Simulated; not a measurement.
Input file:

```yaml
crystal:
  periodic: [false, false, false]
  atoms:
    - {symbol: B, position_ang: [0.000000, -0.166725, 0.821814]}
    - {symbol: C, position_ang: [0.000000, 0.069000, -0.670687]}
    - {symbol: H, position_ang: [0.000000, 0.643783, 1.698084]}
    - {symbol: H, position_ang: [0.000000, 1.062299, -1.123373]}
    - {symbol: H, position_ang: [0.000000, -0.740028, -1.397397]}
basis:
  gaussian: {orbitals: cc-pVDZ}
magnetization: {spin_polarized: false, initial_magnetization: 4}
correlation: {method: fic_mrcisd_q, electrons: all, active_space: {window: {electrons: 6, orbitals: 6}, states: [{multiplicity: 6, weights: [0]}]}}
```

```sh
$ dft run in.yaml --threads 1 --pin off --events-out ev --progress --plain --max-ram 2393MiB
```

Q: One thing in this input was set wrong on purpose, beside settings that are merely unusual. What is the gravest fault, and what does the program do?

A: Impossible set of states or weights. How the run ends: refused.
```
Error: set 0 asks for 1 states and needs as many positive weights; it has [0.0]
```

Run time: a run of the calculation behind this (5 atoms in its input) lasted 0.14 s of wall time on one thread of AMD EPYC. The host was shared, so the time is rough. The program was a development build.
